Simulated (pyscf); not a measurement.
Routes from :HSi–O–PH₂ [singlet] + H₂

Candidate steps break at most two bonds and form at most two. Each was searched with GFN2-xTB (tblite) first. PySCF, gas phase, ωB97X-D3(BJ)/def2-SVP geometries. Energies: ωB97M-D3(BJ)/def2-TZVP, kcal/mol, from the separated reactants, singlet surface; ΔG‡ with ideal gas, 1 atm, RRHO with modes under 100 cm⁻¹ raised to 100, one conformer, R ln 2 for chiral ones without a mode under 150 cm⁻¹.

```tsv
products	type	ΔE‡	ΔE	ΔG‡ 298 K	ΔG‡ 900 K	ν‡ (cm⁻¹)
H₃Si–O–PH₂	insertion	20.9	-48.0	30.0	47.8	1332i
HO–PH₂ + SiH₂ [singlet]	four-centre exchange	31.0	+29.6	40.8	59.5	1439i
```

Row 2: On the product side the descent ends in an adduct with a O–Si contact, 19.9 kcal/mol under the separated species and 19.7 kcal/mol under the saddle at ωB97X-D3(BJ)/def2-TZVP. 

Plain bond fissions and candidates not yet searched are not listed, and one of them may be faster. Each barrier is that of the saddle found; lower ones may exist.
